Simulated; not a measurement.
## Rock-salt HfN: cohesive energy by level of theory

No measured value is used here.

```
level (code)     value (eV/atom)  cell (Å³/atom)
---------------  ---------------  --------------
LDA                 ___           11.15
PBE                7.50           11.76
PBEsol             8.13           11.40
r²SCAN             7.45           11.58
HSE06               ___           11.55
PBE0               7.24           11.55
```

Task: What belongs in the gaps?

Result: 
- LDA, value (eV/atom): 8.79
- HSE06, value (eV/atom): 7.27

Density-functional levels without +SOC have no spin–orbit coupling, which shifts binding energies of heavy elements. HSE06, PBE0: the free atom's electronic state is in doubt. Each level is taken at its own relaxed cell. Cutoffs and k meshes differ between the levels. The program's density-functional and Hartree–Fock values are scalar-relativistic unless marked +SOC, with PAW data made under PBE.
